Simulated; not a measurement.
in.yaml

```yaml
crystal:
  periodic: [false, false, false]
  atoms:
    - {symbol: Si, position_ang: [0.000000, 0.000000, 0.000000]}
    - {symbol: Al, position_ang: [0.000000, 0.000000, 2.397686]}
basis:
  gaussian: {orbitals: cc-pVDZ}
magnetization: {spin_polarized: false, initial_magnetization: 3}
correlation: {method: caspt2, electrons: outside_noble_gas}
output: {forces: true}
```

```sh
$ dft run in.yaml --threads 1 --pin off --events-out ev --progress --plain --max-ram 2393MiB
```

(1) What does the program do with this input?

## Answers

(1) Refused. The input was made wrong on purpose (a method name that the input doesn't accept), so the run isn't a sound calculation of what was asked.
```
Error: YAML parse error: error: line 9 column 23: unknown variant `caspt2`, expected one of mp2, rpa, ccsd, ccsd_t, bccd, bccd_t, ccsdt, ccsdt_q, ccsdt_q_b, ccsdtq, fci, sc_nevpt2, fic_nevpt4_sd, fic_mrcisd_q, fic_mrcisd_q_relaxed
  --> <input>:9:23
   |
 7 |   gaussian: {orbitals: cc-pVDZ}
 8 | magnetization: {spin_polarized: false, initial_magnetization: 3}
 9 | correlation: {method: caspt2, electrons: outside_noble_gas}
   |                       ^ unknown variant `caspt2`, expected one of mp2, rpa, ccsd, ccsd_t, bccd, bccd_t, ccsdt, ccsdt_q, ccsdt_q_b, ccsdtq, fci, sc_nevpt2, fic_nevpt4_sd, fic_mrcisd_q, fic_mrcisd_q_relaxed
10 | output: {forces: true}
   |
```

Run time: the CCSD(T)/cc-pVDZ run behind this (2 atoms in its input) lasted 0.03 s of wall time on one thread of Arm Neoverse V2. The host was shared, so the time is rough. The program was a development build.
